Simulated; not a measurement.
Program: an electronic-structure code.

The input (input.yaml):

```yaml
crystal:
  periodic: [false, false, false]
  atoms:
    - { symbol: "N", position_ang: [-0.654451, 0.695841, -0.768004] }
    - { symbol: C, position_ang: [0.13327, 0.340035, 0.350448] }
    - { symbol: "N", position_ang: [0.767883, -0.919859, 0.260547] }
    - { symbol: H, position_ang: [-1.342602, -0.005191, -1.031272] }
    - { symbol: H, position_ang: [-1.119214, 1.589535, -0.652449] }
    - { symbol: H, position_ang: [0.784161, 1.142073, 0.71028] }
    - { symbol: H, position_ang: [1.291954, -1.155964, 1.09581] }
    - { symbol: H, position_ang: [0.138999, -1.686481, 0.034642] }
magnetization:
  spin_polarized: true
  initial_magnetization: 1
basis:
  gaussian: { orbitals: def2-SVPD }
hamiltonian:
  xc: b3lyp
  dispersion: d4
neb:
  order_check: false
  images: 7
  f_tol: 0.05
  max_iterations: 8
  final_atoms:
    - { symbol: H, position_ang: [-0.04875068, -1.6875626, 0.3678939] }
    - { symbol: H, position_ang: [1.43294726, -1.13765887, 0.92324816] }
    - { symbol: H, position_ang: [0.87822941, 1.12846677, 0.54109339] }
    - { symbol: H, position_ang: [-1.34196916, 1.48053153, -0.46816413] }
    - { symbol: H, position_ang: [-0.77793033, 0.2839555, -1.49362101] }
    - { symbol: "N", position_ang: [0.65838314, -0.96059007, 0.29521097] }
    - { symbol: C, position_ang: [0.13843603, 0.33923446, 0.35416671] }
    - { symbol: "N", position_ang: [-0.93934567, 0.55361229, -0.519826] }
  initial_path: idpp
```

Launched with:

```bash
$ dft run input.yaml --threads 2 --pin off --max-ram 3072MiB --backend cpu --events-out ev --progress --plain --runs-dir out
```

Problem. Does this input run?

Solution. The input was rejected before any iteration.

```
Error: 6 input errors — fix all and re-run
  1. invalid value for `neb.final_atoms`: atom 0 is H but atom 0 of crystal.atoms is N — the final endpoint must list the same atoms in the same order
  2. invalid value for `neb.final_atoms`: atom 1 is H but atom 1 of crystal.atoms is C — the final endpoint must list the same atoms in the same order
  3. invalid value for `neb.final_atoms`: atom 2 is H but atom 2 of crystal.atoms is N — the final endpoint must list the same atoms in the same order
  4. invalid value for `neb.final_atoms`: atom 5 is N but atom 5 of crystal.atoms is H — the final endpoint must list the same atoms in the same order
  5. invalid value for `neb.final_atoms`: atom 6 is C but atom 6 of crystal.atoms is H — the final endpoint must list the same atoms in the same order
  6. invalid value for `neb.final_atoms`: atom 7 is N but atom 7 of crystal.atoms is H — the final endpoint must list the same atoms in the same order
```

The B3LYP-D4/def2-SVPD path search behind this (8 atoms in its input) lasted 0.03 s of wall time on 2 threads of Arm Neoverse V1. The host was shared, and the program was a development build.
